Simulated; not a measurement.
System: NO, charge 0, doublet. NO (SMILES [N]=O, doublet).
B3LYP-D3(BJ)/def2-TZVP minimum from the program:
```
N
O 1 1.1449
```
Charge 0, spin multiplicity 2.

Wanted: enthalpy of formation at 298 K (by atomisation, with harmonic B3LYP-D3(BJ) thermal terms and the atoms' measured values of the G2/97 table; no spin-orbit terms), in kJ/mol. Open shells are spin-unrestricted; no spin-orbit coupling. CBS(X,Y): correlation extrapolated as X^-3, Hartree-Fock from the larger set (Q,5: extrapolated as (X+1)exp(-9√X)). A bracket is a step between two methods taken in the basis named. Functionals run without relativity, which enters their misses. '+ core + X2C': CCSD(T) terms for core correlation (cc-pwCVTZ) and scalar relativity (cc-pVTZ-DK). The UHF reference of NO ([N]=O, doublet) is spin-contaminated (<S^2> up to 0.04 over the pure value in the sets run).

Measured: 21.8 kcal/mol, 91.1 kJ/mol (Active Thermochemical Tables 1.112 (ions: stationary electron), as tabulated in the package chemicals); atomic spin-orbit terms, which the calculations lack, would raise the computed values.

Task: How far off this value is PBE/def2-TZVPD, in which direction, and which of these levels come nearer: r2SCAN/def2-TZVPD, B3LYP/def2-TZVPD, PBE0/def2-TZVPD, wB97M-V/def2-TZVPD, CCSD(T)/CBS(cc-pVQZ,cc-pV5Z) + core + X2C?

Result: PBE gives 11.0 kJ/mol, 80.1 kJ/mol below it. Errors of the others: r2SCAN/def2-TZVPD 2.6; B3LYP/def2-TZVPD -9.7; PBE0/def2-TZVPD -2.2; wB97M-V/def2-TZVPD -8.0; CCSD(T)/CBS(cc-pVQZ,cc-pV5Z) + core + X2C 2.6; CCSD(T)/CBS(cc-pVQZ,cc-pV5Z) + [CCSDT(Q) - CCSD(T)]/cc-pVQZ + [CCSDTQ - CCSDT(Q)]/cc-pVDZ + core + X2C 0.5 kJ/mol. Nearer than PBE: r2SCAN/def2-TZVPD, B3LYP/def2-TZVPD, PBE0/def2-TZVPD, wB97M-V/def2-TZVPD, CCSD(T)/CBS(cc-pVQZ,cc-pV5Z) + core + X2C, CCSD(T)/CBS(cc-pVQZ,cc-pV5Z) + [CCSDT(Q) - CCSD(T)]/cc-pVQZ + [CCSDTQ - CCSDT(Q)]/cc-pVDZ + core + X2C.
